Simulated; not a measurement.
Born–Oppenheimer molecular dynamics of FH₇Si₂ (10 atoms, charge 0, multiplicity 1). It starts at the highest image of a converged band. Of that band: Neighbouring images differ by up to 2.0 eV, so the band resolves the path poorly. A vibrational analysis at the climbing image gives one clearly imaginary mode, 1371i cm⁻¹: a first-order saddle point.

Computed with RKS B3LYP-D4/6-31G* in the program.

* ensemble: NVE (velocity Verlet)
* time step: 0.5 fs
* steps asked: 200
* starting velocities drawn for: 300 K
* seed: 4505

First frame:

```xyz
10
Properties=species:S:1:pos:R:3
Si -0.353 0.029 -0.003
Si 0.006 -0.015 2.594
H -1.117 -0.118 3.568
H 0.895 -1.190 2.747
H 0.726 1.262 2.812
F 1.288 0.142 0.132
H -0.682 1.357 -0.557
H -0.494 -1.300 -0.627
H -1.995 -0.096 0.339
H -1.285 -0.071 1.294
```

(1) How far do the bonds stretch over the last three quarters of this one trajectory? (Pairs bonded in most of those frames.)

## Answers

(1) 
| bond | mean (Å) | spread (Å) | shortest | longest |
| --- | --- | --- | --- | --- |
| Si1–Si2 | 2.414 | 0.215 | 2.12 | 2.74 |
| Si1–F6 | 1.636 | 0.035 | 1.57 | 1.68 |
| Si1–H7 | 1.492 | 0.027 | 1.45 | 1.53 |
| Si1–H8 | 1.497 | 0.046 | 1.43 | 1.57 |
| Si2–H3 | 1.495 | 0.022 | 1.46 | 1.53 |
| Si2–H4 | 1.489 | 0.011 | 1.47 | 1.51 |
| Si2–H5 | 1.489 | 0.004 | 1.48 | 1.50 |
| H9–H10 | 0.778 | 0.099 | 0.63 | 0.91 |

Pairs bonded in part of these frames only: H9–H10 87 %.

Mean temperature of the second half: 2145 K. The conserved energy stayed within 1.1 meV per atom of its start (net change 1 meV per atom), so the integration is sound. The kinetic energy rose, since the run started high on the potential surface and went downhill. It ends in pieces (FH5Si2 + H2), so much of that is their flight and rotation, not heat. A run of 0.1 ps of so small a system gives no equilibrium averages. The orbitals stay closed-shell, which can raise the energy where a bond breaks towards radicals; this wasn't checked here.

Run time: 9.2 min on 1 thread of Intel(R) Xeon(R) Platinum 8259CL CPU @ 2.50GHz (Skylake/Cascade Lake), with other jobs on the host, peak memory 0.15 GiB.
